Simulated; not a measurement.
## HBeGa, singlet: breathe scan

Starting geometry (PBE0/def2-TZVP stationary point for this spin, not checked as a minimum):

```xyz
3

Ga    0.0000    0.0075    0.2789
Be    0.0000   -0.1913   -2.0063
H     0.0000    1.1912   -1.3548
```

From there all distances are scaled together; atoms are numbered as listed. Energies are in kJ/mol, counted from the starting geometry at the same level.

Basis cc-pVDZ. Correlated methods freeze the noble-gas cores and the filled d shells of p-block atoms. R marks a restricted (for open shells ROHF) determinant, U an unrestricted one. Active spaces: valence = (6e, 9o) chosen from the atoms' valence shells. No spin–orbit coupling is included, and no scalar relativity.

Unrestricted rows (U) aren't spin-pure: their determinants' ⟨S²⟩ exceeds S(S+1) by up to 1.23, so they mix in states of higher spin, at the starting point too. Runs in a small pair space aren't shown, since their orbitals change along the scan. A value is left out where its run failed or describes another state than the reference as far as symmetry and spin tell, or, spin-broken singlets apart, can't be checked.

Full CI is exact within this basis and frozen core; it isn't the basis-set limit. The frozen core follows each run's orbitals, which can shift R against U totals by a few meV for light atoms and by up to 0.1 eV past Ca.

| scale of all distances | full CI | unpaired electrons (full CI) | error RHF | error UHF | error CISD | error CASSCF (valence space) | error MRCISD (valence space) | error MRCISD+Q (valence space) |
| --- | --- | --- | --- | --- | --- | --- | --- | --- |
| 0.893 | 45.0 | 0.36 | 2.3 | 1.8 | – | 2.5 | 0.0 | 0.0 |
| 1.000 | 0.0 | 0.35 | 0.0 | 0.0 | 0.0 | 0.0 | 0.0 | 0.0 |
| 1.128 | 22.6 | 0.36 | -2.8 | -2.3 | 0.8 | -5.2 | -0.4 | -0.2 |
| 1.302 | 100.2 | 0.38 | -6.1 | -1.5 | 3.3 | -14.9 | -0.5 | 0.1 |
| 1.481 | 183.6 | 0.46 | -5.2 | -1.2 | 8.3 | -26.1 | -0.1 | 1.0 |
| 1.740 | 263.1 | 0.93 | 18.2 | -41.2 | 26.0 | -43.0 | -0.9 | 1.0 |
| 2.015 | 292.7 | 1.69 | 69.9 | -61.1 | 54.0 | -51.7 | -3.3 | -1.2 |
| 2.414 | 302.0 | 2.11 | 143.9 | -67.8 | 81.2 | – | – | – |

Unpaired electrons are Σ n²(2−n)² over natural occupations. Errors are those of relative energies. In total energy the starting point itself misses full CI by: RHF 350.6, UHF 301.4, CISD 42.0, CASSCF (valence space) 122.7, MRCISD (valence space) 4.7, MRCISD+Q (valence space) 0.5 kJ/mol.

Spread of the error over the points with a reference, to 2.414 (largest less smallest): MRCISD+Q (valence space) 2.2 (7 of 8 points), MRCISD (valence space) 3.3 (7 of 8 points), CASSCF (valence space) 54.3 (7 of 8 points), UHF 69.6, CISD 81.2 (7 of 8 points), RHF 150.0 kJ/mol.

Going outwards, the relative energy of RHF first misses by more than 4.2 kJ/mol (1 kcal/mol) at 1.302.

Going outwards, the relative energy of UHF first misses by more than 4.2 kJ/mol (1 kcal/mol) at 1.740.

Going outwards, the relative energy of CISD first misses by more than 4.2 kJ/mol (1 kcal/mol) at 1.481.

Going outwards, the relative energy of CASSCF (valence space) first misses by more than 4.2 kJ/mol (1 kcal/mol) at 1.128.

CISD is cut at a fixed excitation level from one determinant, and lies 81.2 kJ/mol too high at 2.414. RHF keeps both spins in the same orbitals, so it can't give open-shell fragments and ends 143.9 kJ/mol too high at 2.414.

Cost: 175 timed runs behind this (inputs of 3 atoms) took 0.63 s to 1.9 min of wall time each (median 6 s), on one thread of Arm Neoverse V2. For example: PBE0/cc-pVDZ (16 runs), 0.93 to 16 s each; PBE/cc-pVDZ (7 runs), 7 to 12 s each. Launch command: `dft run in.yaml --threads 1 --pin off --events-out ev --progress --plain --max-ram 2393MiB`. This isn't a like-for-like benchmark. The hosts were shared, and the program was a development build.
